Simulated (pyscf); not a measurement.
`[CH3][O][CH3]` + `[OH]` [doublet] → `[CH3][O][OH]` + `[CH3]` [doublet] (substitution at O; doublet surface; C–O broken, O–O formed). Optimised with ωB97X-D3(BJ)/def2-SVP in PySCF. Energies in kcal/mol from the separated reactants.

```csv
level,barrier,reaction energy
ωB97X-D3(BJ)/def2-TZVP,59.4,+42.5
PBE/def2-TZVP,41.5,+35.0
r²SCAN/def2-TZVP,46.9,+37.7
PBE0-D3(BJ)/def2-TZVP,55.4,+41.5
ωB97M-D3(BJ)/def2-TZVP,58.5,+42.0
HF/def2-TZVP,80.1,+56.9
```

The functionals in the table span 17.9 kcal/mol in this barrier, from PBE to ωB97X-D3(BJ)/def2-TZVP. On the reactant side the descent ends in a complex, 6.7 kcal/mol under the separated species and 66.1 kcal/mol under the saddle at ωB97X-D3(BJ)/def2-TZVP. The same reactants have a lower exit, to H₃C–OH + H₃C–O• (barrier +39.4 kcal/mol at ωB97M-D3(BJ)/def2-TZVP, against +58.5 kcal/mol here). H₃C–O–CH₃ lies 11.4 kcal/mol over its isomer H₃C–CH₂–OH (electronic energy, ωB97M-D3(BJ)/def2-TZVP). H₃C–O–OH lies 63.6 kcal/mol over its isomer HO–CH₂–OH (electronic energy, ωB97M-D3(BJ)/def2-TZVP). This is the saddle that the search found; another between the same sides may lie lower. The angle at the attacked O is 151°. Left out: the spin-orbit lowering of OH.
